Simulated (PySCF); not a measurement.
Gas-phase reaction: CH₂Cl + CHCl₂ = t-C₂H₂Cl₂ + HCl

Computed with PySCF (xtb for GFN2) and rigid-rotor harmonic-oscillator thermochemistry at 1 bar. † marks an energy on the PBE0/def2-TZVP geometry and frequencies; other levels use their own. CCSD(T) freezes the core. 6-31G* has spherical d functions here. Open shells (unrestricted): CH₂Cl (multiplicity 2), CHCl₂ (multiplicity 2); the rest are closed-shell singlets. GFN2 has no spin-polarisation term. B3LYP is the form with VWN-RPA correlation. CH₂Cl, CHCl₂: computed as isolated molecules; such fragments, hydroxides, amides, oligomers or adducts are transient or little studied in the gas. CCSD(T) isn't extrapolated to the basis-set limit. Warning, point group unlike the PBE0 one: CH₂Cl (B3LYP/6-31G*).

```
level                ΔH°(298 K), kJ
-------------------  --------------
B3LYP/6-31G*                   -262
CCSD(T)/def2-SVP†                 …
CCSD(T)/def2-TZVPP†               …
GFN2-xTB                          …
PBE/def2-SVP                   -275
PBE0/def2-SVP†                    …
PBE0/def2-TZVP                 -260
r2SCAN/def2-TZVP†              -248
ωB97M-V/def2-TZVP†             -285
```

Some entries are withheld; supply them.


- CCSD(T)/def2-SVP†, ΔH°(298 K), kJ: -299
- CCSD(T)/def2-TZVPP†, ΔH°(298 K), kJ: -293
- GFN2-xTB, ΔH°(298 K), kJ: -338
- PBE0/def2-SVP†, ΔH°(298 K), kJ: -269
